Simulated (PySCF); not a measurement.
# [NO2]+ (SMILES O=[N+]=O) at BLYP/def2-TZVPPD

Aim: the vertical singlet–triplet gap of [NO2]+ at BLYP/def2-TZVPPD, from 2 runs. 

Program for the calculation: PySCF 2.14.0.

1 further run of the same task is left out (set aside as unsound or not needed).

### Step 1. The system as given

[NO2]+ has 3 atoms, charge +1, and is taken as a singlet. As SMILES, `O=[N+]=O`. The shape is that of a PBE0-D4/def2-TZVP optimisation.

Bond lengths: O1–N2 1.110 Å, N2–O3 1.110 Å. Angles: O1–N2–O3 180.0°.

### Step 2. A single-point energy at BLYP/def2-TZVPPD

start.xyz

```xyz
3
NO2
O     -0.572980     0.927020    -0.209580
N     -0.000010    -0.000010     0.000000
O      0.572990    -0.927010     0.209580
```

run.py

```python
from pyscf import gto, dft

mol = gto.Mole()
mol.atom = 'start.xyz'
mol.charge = 1
mol.basis = 'def2-tzvppd'
mol.max_memory = 1860
mol.verbose = 3
mol.build()

ks = dft.RKS(mol)
ks.xc = 'blyp'
ks.conv_tol = 1e-10
ks.grids.level = 5
ks.kernel()
if not ks.converged:
    ks = ks.newton().run(ks.mo_coeff, ks.mo_occ)

energy = ks.e_tot
print('Final energy', energy)
```

The run is started by

```bash
$ OMP_NUM_THREADS=1 python run.py
```

The program printed:

```text
converged SCF energy = -204.815273293694
Final energy -204.81527329369356
```

Run time: 11 s. Hardware: 1 thread of Arm Neoverse V1, shared host; peak memory 0.61 GiB.

### Step 3. The triplet, same level

job.py

```python
from pyscf import gto, dft

mol = gto.M(
    atom='''
O   -0.572980   0.927020  -0.209580
N   -0.000010  -0.000010   0.000000
O    0.572990  -0.927010   0.209580
''',
    basis='def2-tzvppd',
    verbose=3,
    max_memory=1860,
    charge=1,
    spin=2,
)

mf = dft.UKS(mol, xc='blyp')
mf.conv_tol = 1e-10
mf.grids.level = 5
mf.kernel()
if not mf.converged:
    mf = mf.newton().run(mf.mo_coeff, mf.mo_occ)

energy = mf.e_tot
print(f'total energy: {energy:.8f} hartree')
```

The run is started by

```bash
$ OMP_NUM_THREADS=1 python job.py
```

The program printed:

```text
WARN: HOMO -0.0650829172910567 >= LUMO -0.396271476905985

WARN: HOMO -0.541614062534783 >= LUMO -0.701392969288834

WARN: HOMO -0.485188020112524 >= LUMO -0.70650756912579

WARN: HOMO -0.458238055157977 >= LUMO -0.662865220961463

WARN: HOMO -0.466963079827792 >= LUMO -0.668696872293404

WARN: HOMO -0.465233480319439 >= LUMO -0.665702063614984

WARN: HOMO -0.465443343858647 >= LUMO -0.665883392248873

WARN: HOMO -0.465426903530023 >= LUMO -0.665879808800579

WARN: HOMO -0.46532738624706 >= LUMO -0.665819075454812

WARN: HOMO -0.465327359565282 >= LUMO -0.665815378157037

WARN: HOMO -0.465330379470686 >= LUMO -0.665817944331125

WARN: HOMO -0.465330356659277 >= LUMO -0.665818001381633

WARN: HOMO -0.465330401652703 >= LUMO -0.665817985720959

converged SCF energy = -204.57799120388  <S^2> = 2.0033193  2S+1 = 3.002212
total energy: -204.57799120 hartree
```

Run time: 23 s. Hardware: 1 thread of Arm Neoverse V1, shared host; peak memory 0.62 GiB.

### Step 4. Summary of results

Level: BLYP/def2-TZVPPD.

| quantity | value |
| --- | --- |
| singlet: total energy | -204.81527 Eh |
| singlet: HOMO energy | -19.41 eV |
| singlet: LUMO energy | -11.88 eV |
| singlet: HOMO–LUMO gap | 7.53 eV |
| triplet: total energy | -204.57799 Eh |
| triplet: HOMO energy (highest over α and β) | -12.66 eV |
| triplet: ⟨S²⟩ | 2.003 |
| vertical energy of the triplet above the singlet | 6.457 eV |

In words: At this shape the triplet lies 6.46 eV (623 kJ/mol) above the singlet.
